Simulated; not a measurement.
The input, for the program:

```yaml
crystal:
  periodic: [false, false, false]
  atoms:
    - {symbol: C, position_ang: [0.109287, -0.001382, 1.182366]}
    - {symbol: S, position_ang: [-0.048547, 0.006992, -0.587905]}
    - {symbol: H, position_ang: [1.071823, -0.025427, 1.498751]}
    - {symbol: H, position_ang: [-0.363328, 0.817602, 1.608815]}
    - {symbol: H, position_ang: [-0.466378, -0.998143, 1.505931]}
basis:
  gaussian: {orbitals: STO-3G}
magnetization: {spin_polarized: false, initial_magnetization: 2}
correlation: {active_space: {window: {electrons: 1, orbitals: 3}, states: [{multiplicity: 2, weights: [1, 0.5]}], root: 1}}
output: {forces: true}
```

```sh
$ dft run in.yaml --threads 1 --pin off --events-out ev --progress --plain --max-ram 2393MiB
```

Question: One thing in this input was set wrong on purpose, beside settings that are merely unusual. What is the gravest fault, and what does the program do?

Answer: Multiplicity of wrong parity. How the run ends: refused.
```
Error: a molecule whose nuclei and cores have a total charge of 25 cannot have a net charge of 0 together with 2 unpaired electrons
```

Run time: the run behind this (5 atoms in its input) lasted 0.03 s of wall time on one thread of Arm Neoverse V1. The host was shared, and the program was a development build.
